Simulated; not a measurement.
We consider chalcopyrite CuGaS2, described by revPBE (plane waves, PAW).

Settings: plane-wave cutoff 520 eV, 10×10×10 k mesh, Fermi–Dirac smearing 0.01 eV, no spin polarisation, scalar-relativistic PAW data made under PBE.

On both sides of the equilibrium volume: at 19.273 Å³/atom the pressure is 1.47 GPa and the direct gap at Γ 0.698 eV; at 20.060 Å³/atom they are -1.28 GPa and 0.513 eV. The fitted bulk modulus is 68.6 GPa.

Task: Work out the volume deformation potential of this gap and its pressure coefficient, in two ways.

Result: a_V = dE_g/d ln V = (0.513 − 0.698)/ln(20.060/19.273) = -4.62 eV. Since dP = −B d ln V, dE_g/dP = −a_V/B = 67 meV/GPa. Straight from the pressures: (0.698 − 0.513)/(1.47 − (-1.28)) = 67 meV/GPa. At this level and over this range the gap at Γ widens under pressure.

Spin–orbit coupling is not included.

Note: the bulk modulus comes from volumes at which shape and atoms were relaxed.
